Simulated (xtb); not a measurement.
xtb input:

```bash
xtb mol.xyz --gfn 2 --sp --chrg -1 --uhf 0
```
mol.xyz:
```
1

H      0.00000000     0.00000000     0.00000000
```

**Question.** Predict the final energy.

**Answer.** -0.61075 Eh (GFN2-xTB).
